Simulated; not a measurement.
Input file:

```yaml
crystal:
  periodic: [false, false, false]
  atoms:
    - {symbol: P, position_ang: [0.056991, 0.056653, -0.056837]}
    - {symbol: H, position_ang: [0.864164, 0.866936, 0.751664]}
    - {symbol: H, position_ang: [-2.733262, -2.717081, 2.725904]}
    - {symbol: H, position_ang: [-0.749332, 0.863671, -0.869441]}
    - {symbol: H, position_ang: [0.867120, -0.754470, -0.861530]}
basis:
  gaussian: {orbitals: 6-31G}
total_charge: 1
correlation: {method: sc_nevpt2, electrons: valence, active_space: {window: {electrons: 2, orbitals: 3}}}
scf: {lower_state_search: light}
```

```sh
$ dft run in.yaml --threads 1 --pin off --events-out ev --progress --plain --max-ram 2393MiB
```

Task: Roughly how long does this take on 1 thread of Arm Neoverse V1, shared host, and how much host memory?

Result: 0.48 s wall and 0.18 GiB.

```
268 factors; integrals over basis functions are off by at most 2.3e-4 eV
mean field evaluation 1: about -9315.9289 eV, gradient 1.7e1 eV
mean field evaluation 2: about -9315.9333 eV, gradient 1.7e1 eV
mean field evaluation 4: about -9316.8853 eV, gradient 7.1e0 eV
mean field evaluation 8: about -9318.0536 eV, gradient 3.5e-1 eV
mean field -9318.05349151 eV, -342.4321498093 hartree, gradient 1.6e-6 eV, S^2 0.000000; 0 other end points of the search recorded, 0 dependent functions left out; unrestricted orbitals would lower it
reference -9318.05349151 eV, -342.4321498093 hartree; 9, 9 occupied and 12, 12 virtual orbitals, 268 factors
state -9321.97692956 eV, -342.5763334984 hartree
state -9321.97692956 eV, -342.5763334984 hartree; corrected -9323.40436185 eV, -342.6287906677 hartree
WARN: 1 active orbitals are nearly empty or full. The corrections depend on them more than the energy does, and are more stable in an active space without them
Total energy: -9323.40436185 eV, -342.6287906677 hartree
```
